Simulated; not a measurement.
Geometry optimisation, RKS r2SCAN-D4/6-31G* in the program.

Input:

```yaml
crystal:
  periodic: [false, false, false]
  atoms:
    - { symbol: C, position_ang: [-0.2681, 0.6111, 0.1341] }
    - { symbol: C, position_ang: [0.307, -0.5009, -0.1091] }
    - { symbol: F, position_ang: [1.6164, -0.4916, -0.2927] }
    - { symbol: Cl, position_ang: [-0.4743, -1.9736, -0.1956] }
    - { symbol: H, position_ang: [0.2509, 1.572, 0.1526] }
    - { symbol: H, position_ang: [-1.3898, 0.7191, 0.2644] }
basis:
  gaussian: { orbitals: "6-31G*" }
hamiltonian:
  xc: r2scan
  dispersion: d4
relax:
  f_tol: 0.02
  max_steps: 40
scf:
  lower_state_search: "off"
output:
  orbitals: {}
```

Command:

```bash
$ dft run input.yaml --threads 1 --pin off --max-ram 2048MiB --backend cpu --events-out ev --progress --plain --runs-dir out
```

Task: Where does it end, and by what steps?

Result: The forces met the threshold. After 5 steps the energy has fallen by 0.289 eV; C1 moved furthest, 0.08 Å.

```
step  energy less start (eV)  largest force component (eV/Å)  accepted
   0                  0.0000                           4.252       yes
   1                 -0.2377                           1.159       yes
   2                 -0.2814                           0.568       yes
   3                 -0.2797                           0.355        no
   4                 -0.2891                           0.032       yes
   5                 -0.2891                           0.008       yes
```

```xyz
6
Properties=species:S:1:pos:R:3
C -0.316 0.679 0.124
C 0.309 -0.469 -0.107
F 1.625 -0.555 -0.297
Cl -0.450 -2.021 -0.203
H 0.262 1.596 0.163
H -1.388 0.706 0.273
```

Whether the end is a true minimum wasn't checked by a vibrational analysis.

Time of the run: 6 s on 1 thread of Intel(R) Xeon(R) 6975P-C (Granite Rapids) (shared host), peak memory 0.14 GiB.
